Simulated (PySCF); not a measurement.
Compound: C₄H₅N.
SMILES with atom numbers: `[N:1]#[C:2][CH:3]1[CH2:4][CH2:5]1` (hydrogens: H6 on C3; H7, H8 on C4; H9, H10 on C5)

Cartesian coordinates in Å at the PBE0-D3(BJ)/def2-TZVP level; atoms count from 1:
```
atom  x, y, z in Å
N1     2.7175   -0.5896   -0.3350
C2     1.6530   -0.4069    0.0628
C3     0.3259   -0.1792    0.5469
C4    -0.5042    0.9112   -0.0838
C5    -0.8439   -0.5130   -0.3452
H6     0.2076   -0.3456    1.6106
H7    -0.0421    1.4801   -0.8793
H8    -1.1364    1.4825    0.5828
H9    -0.6148   -0.9219   -1.3201
H10   -1.7130   -0.9377    0.1393
```

All values: wB97X-D/pcSseg-2 (PySCF, non-relativistic), on one gas-phase PBE0-D3(BJ)/def2-TZVP geometry that isn't relaxed in the solvent. The solvent is an IEF-PCM continuum (Bondi radii, 1.10 Å for H, scaled by 1.2). The model holds no explicit solvent molecules, cavitation or dispersion.

Gas phase at wB97X-D/pcSseg-2: HOMO -10.41 eV, LUMO 1.84 eV, dipole 4.42 D.

What does the continuum do to the energy, the frontier levels and the dipole at wB97X-D/pcSseg-2 in chloroform?

```
   solvent      ε  E(solvent) − E(gas) (kJ/mol)  polarisation term (kJ/mol)  distortion of the solute (kJ/mol)  HOMO (eV)  LUMO (eV)  dipole (D)
chloroform  4.711                        -21.35                      -25.04                               3.69     -10.37       2.13        5.36
```

Polarisation term: ½ Σ q·V over the induced surface charges. Distortion: the rise of the solute's own energy as its density leaves the gas-phase optimum.

Which radius a makes the point-dipole formula ΔE = −[(ε − 1)/(2ε + 1)]·μ²/a³ give the value in chloroform, with the gas-phase dipole?

μ = 1.739 au and |ΔE| = 0.00813 Eh give a = 2.70 Å; the farthest nucleus lies 2.80 Å from the centroid of the nuclei, so such a sphere wouldn't even hold the nuclei. The formula assumes a rigid point dipole at the centre of a sphere.

Give the dipole vector in the frame of the coordinates (D, pointing from negative to positive charge), gas and chloroform.

Gas (-4.21, 0.82, 1.05), solvent (-5.11, 0.99, 1.29). Its length changes by +21 % and its direction by less than 1°.

The run took 20 s wall on Intel Xeon 6975P-C, one thread, no GPU, shared host with 192 logical CPUs at a one-minute load of 75, and the process peaked at 1.1 GiB of memory. This is the whole shielding run at wB97X-D/pcSseg-2 in chloroform, SCF included.

The pairwise dispersion term of wB97X-D wasn't added to the energies; at a given geometry it leaves orbitals and properties as they are.
